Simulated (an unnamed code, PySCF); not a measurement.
Species: AlH₃ (charge 0, singlet). 
Geometry from a B3LYP-D3(BJ)/def2-TZVP (unnamed code) optimisation:
SMILES: [AlH3]
```xyz
4

Al     0.0000     0.0000     0.0000
H      0.6795    -0.4285     1.3607
H     -0.3300     1.5209    -0.2737
H     -0.3495    -1.0923    -1.0870
```
Charge 0, spin multiplicity 1.

Property: vertical electron affinity (to the doublet state of charge -1; a negative value means that the extra electron is unbound and the number depends on the basis; each state is the SCF solution reached for its spin; the molecule has degenerate orbitals, so one determinant may break the symmetry; for the doublet T1 is 0.056), in eV. Valence correlation only, unless marked. UHF or UKS for open shells. No spin-orbit coupling. No relativistic terms. Anions need diffuse functions: aug- sets have them; def2-D sets add few. CBS marks a two-point X^-3 extrapolation of the correlation energy; Hartree-Fock from the larger set.

```csv
level,program,vertical electron affinity (eV),minus last row
HF/def2-SVPD,unnamed code,-0.68,-0.86
HF/def2-TZVPPD,unnamed code,-0.57,-0.75
SVWN5/def2-TZVPD,unnamed code,0.25,0.07
r2SCAN/def2-TZVPD,unnamed code,0.24,0.06
B3LYP/def2-TZVPD,unnamed code,0.06,-0.12
PBE0/def2-TZVPD,unnamed code,0.13,-0.05
M06-2X/def2-TZVPD,PySCF,0.03,-0.15
wB97M-V/def2-TZVPD,unnamed code,-0.13,-0.31
wB97X-V/def2-TZVPD,unnamed code,-0.14,-0.32
wB97X/def2-TZVPD,unnamed code,-0.14,-0.32
B2PLYP/def2-TZVPD,unnamed code,-0.10,-0.28
MP2/aug-cc-pV(D+d)Z,unnamed code,0.03,-0.15
MP2/def2-TZVPPD,unnamed code,-0.16,-0.34
"MP2/CBS(aug-cc-pV(T+d)Z,aug-cc-pV(Q+d)Z)",unnamed code,0.05,-0.13
SCS-MP2/def2-SVPD,unnamed code,-0.42,-0.60
SCS-MP2/aug-cc-pV(T+d)Z,unnamed code,-0.02,-0.20
CCSD/def2-SVPD,unnamed code,-0.25,-0.43
CCSD/aug-cc-pV(T+d)Z,unnamed code,0.13,-0.05
CCSD(T)/aug-cc-pV(D+d)Z,unnamed code,0.13,-0.05
CCSD(T)/def2-QZVPPD,unnamed code,0.10,-0.08
"CCSD(T)/CBS(aug-cc-pV(T+d)Z,aug-cc-pV(Q+d)Z)",unnamed code,0.18,0.00
```
